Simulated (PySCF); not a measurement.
dihydrogen (H₂), singlet, at the geometry of the source list. Base run: PBE/6-31G, polarisability in PySCF.

Input for PySCF:
```python
from pyscf import gto, scf, dft
from pyscf.prop import polarizability

mol = gto.Mole()
mol.atom = '''
    H     0.00000000    0.00000000    0.36858300
    H     0.00000000    0.00000000   -0.36858300
'''
mol.basis = '6-31g'
mol.verbose = 4
mol.build()

mf = dft.RKS(mol)
mf.xc = 'pbe'
mf.kernel()
alpha = mf.Polarizability().polarizability()[2, 2]
print('alpha_zz =', alpha)
```

The base run was repeated with changes; each row names its change, and settings that it needs were set with it.

```tsv
change	alpha_zz (bohr³)	basis functions
base	6.34	4
finite field (a.u.) = 2e-4; conv_tol = 1e-6	5.67	4
finite field (a.u.) = 2e-4; conv_tol = 1e-11	6.34	4
finite field (a.u.) = 0.001; conv_tol = 1e-11	6.34	4
basis = cc-pVTZ	6.85	28
basis = 6-31G*	6.34	4
basis = cc-pVDZ	6.45	10
basis = aug-cc-pVDZ	7.06	18
basis = def2-TZVPD	6.81	18
basis = aug-cc-pVTZ	6.87	46
finite field (a.u.) = 0.02; conv_tol = 1e-11	6.33	4
finite field (a.u.) = 0.005; conv_tol = 1e-11	6.34	4
```

Finite-field rows take the second difference of the energy in a field along z; a small field with loose convergence shows SCF noise divided by the square of the field, and a large one adds hyperpolarisability.
